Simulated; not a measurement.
Molecule: C₃H₇Si, charge 0, multiplicity 2. It need not be the lowest isomer of its formula. SMILES: [CH]=CC[SiH3]
Coordinates optimised at B3LYP-D3(BJ)/def2-TZVP:
```xyz
11

C     -2.2158     0.6537    -0.0118
C     -1.2838    -0.1710     0.3831
C     -0.1482    -0.6977    -0.4482
Si     1.4894     0.1342     0.0035
H     -3.0762     1.1523     0.4030
H     -1.2921    -0.4972     1.4290
H     -0.0371    -1.7752    -0.2957
H     -0.3424    -0.5332    -1.5097
H      2.6051    -0.4948    -0.7453
H      1.4320     1.5766    -0.3256
H      1.7455    -0.0171     1.4564
```
Charge 0, spin multiplicity 2.
Markedly spin-contaminated UHF reference, which strains HF, MP2 and, less, CCSD(T): [CH]=CC[SiH3].

Property: enthalpy of formation at 298 K (from the atomisation energy, B3LYP-D3(BJ)/def2-TZVP harmonic zero-point and thermal terms from the program, and the atoms' enthalpies of formation in the G2/97 table, which holds older values for B and Si; no spin-orbit terms, and no core term in the frozen-core levels), in kcal/mol. Correlated levels leave the core frozen unless marked. Open shells are spin-unrestricted. No spin-orbit coupling. Non-relativistic. The coupled-cluster limit lacks core correlation, which all-electron functionals hold. CBS marks a two-point X^-3 extrapolation of the correlation energy; Hartree-Fock from the larger set.

```json
[
 {"level": "HF/STO-3G", "program": "unnamed code", "enthalpy of formation at 298 K (kcal/mol)": "104.0"}
]
```

What does CCSD(T)/CBS(aug-cc-pV(T+d)Z,aug-cc-pV(Q+d)Z) give?

75.1 kcal/mol, so HF/STO-3G differs from it by 28.9 kcal/mol.
